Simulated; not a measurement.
# Redistribution: CH4O + SiH3(CN) → SiH3(CH3) + HOCN

Species: CH4O (methanol) `CO`, singlet; SiH3(CN) (silyl cyanide), singlet; SiH3(CH3) (methylsilane), singlet; HOCN (cyanic acid) `N#CO`, singlet. The partners trade OH for SiH3; both sit on C, so the bond types are kept.

Shapes, held fixed at every level: PBE0-D4/def2-TZVP. Programs: an electronic-structure code. The zero-point and thermal change to 298 K, harmonic and unscaled (PBE0-D4/def2-TZVP), is -4.5 kJ/mol.

**Question.** Estimate ΔH(298 K) of this reaction.

**Answer.** The highest level, CCSD(T)/CBS estimate, gives ΔH(298 K) = +28.3 kJ/mol; the levels span -8.5 to +28.3. They disagree on the sign: 6 of 7 are positive. The column of differences is taken from that level and isn't an error. No measured value is set beside it here. The CBS estimate extrapolates MP2 from def2-TZVPP and def2-QZVPP and adds CCSD(T) − MP2 in the triple-zeta set, cores frozen. Core time is wall time times threads, on shared x86 and Arm servers, and rough.

```json
{"level": "HF/def2-SVP", "kind": "Hartree–Fock", "ΔH(298 K) (kJ/mol)": "+26.7", "less CCSD(T)/CBS estimate": "-1.6", "core time (sum over the molecules)": "–"}
{"level": "SPW92/def2-TZVPP", "kind": "LDA", "ΔH(298 K) (kJ/mol)": "-8.5", "less CCSD(T)/CBS estimate": "-36.8", "core time (sum over the molecules)": "7.3 s"}
{"level": "PBE-D4/def2-TZVPP", "kind": "GGA", "ΔH(298 K) (kJ/mol)": "+4.4", "less CCSD(T)/CBS estimate": "-23.9", "core time (sum over the molecules)": "12 s"}
{"level": "r2SCAN-D4/def2-TZVPP", "kind": "meta-GGA", "ΔH(298 K) (kJ/mol)": "+8.7", "less CCSD(T)/CBS estimate": "-19.6", "core time (sum over the molecules)": "28 s"}
{"level": "wB97X-V/def2-TZVPP", "kind": "range-separated hybrid", "ΔH(298 K) (kJ/mol)": "+18.9", "less CCSD(T)/CBS estimate": "-9.4", "core time (sum over the molecules)": "37 s"}
{"level": "B2PLYP/def2-TZVPP", "kind": "double hybrid", "ΔH(298 K) (kJ/mol)": "+22.8", "less CCSD(T)/CBS estimate": "-5.5", "core time (sum over the molecules)": "18 s"}
{"level": "CCSD(T)/CBS estimate", "kind": "coupled cluster or CI", "ΔH(298 K) (kJ/mol)": "+28.3", "less CCSD(T)/CBS estimate": "0.0", "core time (sum over the molecules)": "8.6 min"}
```

Timing: 28 of the runs behind this (inputs of 4 to 8 atoms) took 0.35 to 29 s of wall time each (median 1.5 s), on 2 to 4 threads of AMD EPYC 7R13 or Arm Neoverse V2 (where recorded). Of these: CCSD(T)/def2-SVP single point (4 runs), 0.35 to 1.4 s each; PBE-D4/def2-TZVPP single point (4 runs), 0.7 to 2 s each; r2SCAN-D4/def2-TZVPP single point (4 runs), 1.4 to 6.5 s each; wB97X-V/def2-TZVPP single point (4 runs), 2.1 to 6.6 s each; PBE0-D4/def2-TZVP vibrational analysis (4 runs), 17 to 29 s each. This isn't a like-for-like benchmark. Some hosts were shared with other jobs. The program was a development build.
